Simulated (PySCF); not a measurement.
PySCF input:

```python
from pyscf import gto, scf, dft

mol = gto.M(
    atom='''
    C    -0.00000000   -0.00000000   -0.63123354
    N     0.00000000    0.00000000    0.54105732
    ''',
    basis='def2-tzvpd',
    charge=1,
    spin=0,
    verbose=4,
)

mf = dft.RKS(mol, xc='m06l').density_fit(auxbasis='def2-universal-jkfit')
mf.grids.level = 4
mf.conv_tol = 1e-9
mf.max_cycle = 100
mf.max_memory = 1500
mf.kernel()
if not mf.converged:
    mf = mf.newton()
    mf.kernel(mf.make_rdm1())
mf.analyze()
```

Question: What final total energy does it print?

Answer: -92.19966 Eh (M06-L/def2-TZVPD).
